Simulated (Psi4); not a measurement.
# C2H7P (dimethylphosphine) at CAM-B3LYP/3-21G (sweep point 2)

Aim: the vertical electron affinity of C2H7P (dimethylphosphine) at CAM-B3LYP/3-21G (sweep point 2), from 2 runs. 

The results are computed with Psi4 1.11.

**1. The structure to begin with**

The species is C2H7P (10 atoms), meant as a singlet with charge 0. As SMILES, `CPC`. Geometry: relaxed at PBE0-D4/def2-TZVP.

Bond lengths: C1–P2 1.844 Å, P2–C3 1.844 Å, C1–H4 1.092 Å, C1–H5 1.092 Å, C1–H6 1.092 Å, P2–H7 1.422 Å, C3–H8 1.092 Å, C3–H9 1.092 Å, C3–H10 1.092 Å. Some angles: C1–P2–C3 100.2°, C1–P2–H7 97.1°, C3–P2–H7 97.1°, P2–C1–H4 113.1°, P2–C1–H5 109.3°, P2–C1–H6 108.8°, P2–C3–H8 108.8°, P2–C3–H9 109.3°, P2–C3–H10 113.1°, H4–C1–H5 109.1°.

**2. A single-point energy at CAM-B3LYP/3-21G (sweep point 2)**

File c2h7p.py:

```python
import psi4

psi4.set_memory('1600 MB')
psi4.set_num_threads(1)
psi4.set_output_file('output.dat', False)

geom = psi4.geometry("""
C     -0.939890     0.562750    -0.912230
P      0.641740     0.851990    -0.010090
C      0.649850    -0.610720     1.112180
H     -1.045210    -0.461770    -1.274720
H     -1.003490     1.248870    -1.759000
H     -1.773550     0.787080    -0.243020
H      1.509100     0.316840    -1.001430
H     -0.090800    -0.454900     1.899770
H      1.627440    -0.693200     1.591080
H      0.424820    -1.546950     0.597430
units angstrom
symmetry c1
""")

psi4.set_options(dict(reference='rks', puream=True, scf_type='pk', dft_radial_points=99, dft_spherical_points=590))

result = psi4.energy('cam-b3lyp/3-21G')
print(f'total energy {result:.8f} hartree = {result * 27.211386:.5f} eV')
```

Started as:

```
$ python c2h7p.py
```

output.dat:

```text
[...]
  Running in c1 symmetry.
[...]
  Nuclear repulsion =  113.554273228742375
[...]
  Multiplicity = 1
[...]
  Nalpha       = 17
  Nbeta        = 17
[...]
    Number of basis functions: 45
[...]
   @RKS iter   1:  -419.39385554082958   -4.67164e-01   1.16574e-02 DIIS/ADIIS
[...]
   @RKS iter   7:  -419.53428255645213   -1.14203e-08   3.20429e-07 DIIS
[...]
    Orbital Energies [Eh]
    ---------------------
    Doubly Occupied:
       1A    -76.583078     2A    -10.191239     3A    -10.191233
       4A     -6.570259     5A     -4.734442     6A     -4.734381
       7A     -4.727436     8A     -0.838813     9A     -0.772528
      10A     -0.638510    11A     -0.504884    12A     -0.495532
      13A     -0.471714    14A     -0.465988    15A     -0.401380
      16A     -0.396551    17A     -0.285145
[...]
  @RKS Final Energy:  -419.53428255645213
   => Energetics <=
    Nuclear Repulsion Energy =            113.5542732287423746
    One-Electron Energy =                -801.5061292482995441
    Two-Electron Energy =                 295.6114121065803602
    DFT Exchange-Correlation Energy =     -27.1938386434752601
    Empirical Dispersion Energy =           0.0000000000000000
    VV10 Nonlocal Energy =                  0.0000000000000000
    Total Energy =                       -419.5342825564521263
[...]
 Multipole Moments:
 ------------------------------------------------------------------------------------
     Multipole            Electronic (a.u.)      Nuclear  (a.u.)        Total (a.u.)
 ------------------------------------------------------------------------------------
 L = 1.  Multiply by 2.5417464519 to convert [e a0] to [Debye]
 Dipole X            :          2.1420515           -2.3793677           -0.2373163
 Dipole Y            :          3.2897243           -3.8119923           -0.5222679
 Dipole Z            :          0.2247831           -0.3411502           -0.1163670
 Magnitude           :                                                    0.5853410
[...]
```

Standard output:

```text
total energy -419.53428256 hartree = -11416.10930 eV
```

It took 11 s on 1 thread of Intel Xeon at 2.70GHz, shared host; peak memory 0.85 GiB.

**3. The doublet anion**

File c2h7p.py:

```python
import psi4

psi4.set_memory('1600 MB')
psi4.set_num_threads(1)
psi4.core.set_output_file('run.log', False)

m = psi4.geometry("""
-1 2
C     -0.939890     0.562750    -0.912230
P      0.641740     0.851990    -0.010090
C      0.649850    -0.610720     1.112180
H     -1.045210    -0.461770    -1.274720
H     -1.003490     1.248870    -1.759000
H     -1.773550     0.787080    -0.243020
H      1.509100     0.316840    -1.001430
H     -0.090800    -0.454900     1.899770
H      1.627440    -0.693200     1.591080
H      0.424820    -1.546950     0.597430
symmetry c1
""")

options = {'basis': '3-21G', 'reference': 'uks', 'puream': True, 'scf_type': 'pk', 'dft_radial_points': 99, 'dft_spherical_points': 590, 'maxiter': 100}
psi4.set_options(options)

energy_value = psi4.energy('cam-b3lyp')
print('E =', round(energy_value, 9))
```

Started as:

```
$ python c2h7p.py
```

run.log:

```text
[...]
  Running in c1 symmetry.
[...]
  Nuclear repulsion =  113.554273228742375
[...]
  Multiplicity = 2
[...]
  Nalpha       = 18
  Nbeta        = 17
[...]
    Number of basis functions: 45
[...]
   @UKS iter   1:  -419.11121435497478   -1.84523e-01   1.52969e-02 DIIS/ADIIS
[...]
   @UKS iter   9:  -419.37699287484787   -1.05769e-08   2.90340e-07 DIIS
[...]
   @S^2 Observed:                7.522285359E-01
[...]
    Orbital Energies [Eh]
    ---------------------
    Alpha Occupied:
       1A    -76.337554     2A     -9.959846     3A     -9.959839
       4A     -6.318568     5A     -4.484141     6A     -4.481958
       7A     -4.477027     8A     -0.612688     9A     -0.558484
      10A     -0.411615    11A     -0.289199    12A     -0.281465
      13A     -0.258306    14A     -0.255928    15A     -0.177751
      16A     -0.176228    17A     -0.052481    18A      0.193021
    Alpha Virtual:
      19A      0.330910    20A      0.383535    21A      0.401163
      22A      0.404499    23A      0.426508    24A      0.441088
      25A      0.443259    26A      0.456272    27A      0.751766
[...]
  @UKS Final Energy:  -419.37699287484787
   => Energetics <=
    Nuclear Repulsion Energy =            113.5542732287423746
    One-Electron Energy =                -809.2019205175088246
    Two-Electron Energy =                 303.6345285594359780
    DFT Exchange-Correlation Energy =     -27.3638741455174390
    Empirical Dispersion Energy =           0.0000000000000000
    VV10 Nonlocal Energy =                  0.0000000000000000
    Total Energy =                       -419.3769928748478719
[...]
 Multipole Moments:
 ------------------------------------------------------------------------------------
     Multipole            Electronic (a.u.)      Nuclear  (a.u.)        Total (a.u.)
 ------------------------------------------------------------------------------------
 L = 1.  Multiply by 2.5417464519 to convert [e a0] to [Debye]
 Dipole X            :          1.8568783           -2.3793677           -0.5224894
 Dipole Y            :          3.0082043           -3.8119923           -0.8037879
 Dipole Z            :          0.2856137           -0.3411502           -0.0555365
 Magnitude           :                                                    0.9602888
[...]
```

The script printed:

```text
E = -419.376992875
```

Wall time 18 s (1 thread of Intel Xeon at 2.70GHz, shared host); peak memory 0.85 GiB.

**4. What came out**

At CAM-B3LYP/3-21G (sweep point 2):

| quantity | value |
| --- | --- |
| singlet C2H7P: total energy | -419.53428 Eh |
| singlet C2H7P: dipole moment | 1.49 D |
| singlet C2H7P: HOMO energy | -7.76 eV |
| singlet C2H7P: LUMO energy | 3.24 eV |
| singlet C2H7P: HOMO–LUMO gap | 11.00 eV |
| doublet anion: total energy | -419.37699 Eh |
| doublet anion: HOMO energy (highest over α and β) | 5.25 eV |
| doublet anion: LUMO energy (lowest over α and β) | 9.00 eV |
| doublet anion: ⟨S²⟩ | 0.752 |
| vertical electron affinity (to the doublet anion) | -4.280 eV |

In words: The anion lies 4.28 eV (413 kJ/mol) above the neutral: the electron isn't bound at this level, and such a value depends on the basis. Without diffuse functions anions come out too high. The HOMO (doublet anion) lies at positive energy, 5.25 eV; only total energies tell whether the electron is bound.
